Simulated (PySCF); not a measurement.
Maleimide, C4H3NO2.
SMILES with atom numbers: `[O:1]=[C:2]1[CH:3]=[CH:4][C:5](=[O:6])[NH:7]1` (hydrogens: H8 on C3; H9 on C4; H10 on N7)

Computed with core-valence-separated Tamm–Dancoff BHandHLYP/aug-pcX-1 (pcseg-1 on H) in PySCF, non-relativistic, gas phase, PBE0-D3(BJ)/def2-SVP geometry. The energies are unshifted.

Task: List the carbon K-edge absorption lines.

Result: 
| E (eV) | f | core hole on | main final orbital | polarisation |
| --- | --- | --- | --- | --- |
| 281.96 | 0.1008 | C3/C4 | LUMO (2 roots, f summed) | out of plane |
| 284.40 | 0.1349 | C2/C5 | LUMO (2 roots, f summed) | out of plane |
| 286.94 | 0.0358 | C3/C4 | LUMO+1 (2 roots, f summed) | in plane |
| 287.26 | 0.0355 | C3/C4 | LUMO+7 (2 roots, f summed) | out of plane |
| 287.98 | 0.0198 | C3/C4 | spread (2 roots, f summed) | in plane |
| 288.42 | 0.0006 | C3/C4 | LUMO+3 (2 roots, f summed) | – |
| 288.50 | 0.0082 | C3/C4 | LUMO+4 (2 roots, f summed) | out of plane |
| 288.72 | 0.0089 | C3/C4 | LUMO+6 (2 roots, f summed) | in plane |
| 288.75 | 0.0518 | C2/C5 | LUMO (2 roots, f summed) | out of plane |

The first line with a tenth or more of the strongest one's intensity is at 281.96 eV (f = 0.101, sum of 2), with the hole on C3/C4 (alkene CH carbon), polarised out of plane: a 1s→π* resonance. The strongest listed is at 284.40 eV (f = 0.135, sum of 2; C2/C5, 1s→π*).

Task: List the oxygen K-edge absorption lines.

Result: 
```json
{"E (eV)": "528.51", "f": "0.0849", "core hole on": "O1/O6", "main final orbital": "LUMO (2 roots, f summed)", "polarisation": "out of plane"}
{"E (eV)": "533.87", "f": "0.0009", "core hole on": "O1/O6", "main final orbital": "LUMO+1 (2 roots, f summed)", "polarisation": "–"}
{"E (eV)": "534.15", "f": "0.0098", "core hole on": "O1/O6", "main final orbital": "spread (2 roots, f summed)", "polarisation": "out of plane"}
{"E (eV)": "534.64", "f": "0.0081", "core hole on": "O1/O6", "main final orbital": "LUMO+2 (2 roots, f summed)", "polarisation": "in plane"}
{"E (eV)": "535.00", "f": "0.0003", "core hole on": "O1/O6", "main final orbital": "LUMO+1 (2 roots, f summed)", "polarisation": "–"}
```

The first line with a tenth or more of the strongest one's intensity is at 528.51 eV (f = 0.085, sum of 2), with the hole on O1/O6 (amide oxygen), polarised out of plane: a 1s→π* resonance. It is also the strongest listed.

Task: What does the N 1s absorption edge look like?

Result: 
```csv
E (eV),f,core hole on,main final orbital,polarisation
398.95,0.0000,N7,LUMO (97 %),–
401.15,0.0212,N7,LUMO+2 (48 %),in plane
401.21,0.0345,N7,LUMO+10 (44 %),out of plane
402.74,0.0065,N7,LUMO+6 (43 %),in plane
403.31,0.0000,N7,LUMO+7 (79 %),–
403.43,0.0031,N7,"LUMO+2/LUMO+4 (2 roots, f summed)",out of plane
```

The first line with a tenth or more of the strongest one's intensity is at 401.15 eV (f = 0.021), with the hole on N7 (amide nitrogen), polarised in plane. The strongest listed is at 401.21 eV (f = 0.035; N7).

Roots within 0.03 eV whose holes lie on the same, on equivalent or on shared atoms are summed into one line, and the highest roots are left out, as the search may have cut off their partners. Final orbitals are the ground state's empty Kohn–Sham orbitals. A dash: too weak, shared between unlike atoms, or no plane or axis to refer to.

Task: What are the wavelength and the wavenumber of the 288.75 eV line?

Result: λ = 12398.42 eV Å/288.75 eV = 42.938 Å; 2.3289 × 10⁶ cm⁻¹.

The ionisation thresholds weren't computed; near and above them a finite basis only mimics Rydberg series and continuum.

The run took 20 s wall on one thread of an Arm Neoverse V2, no GPU (shared host).
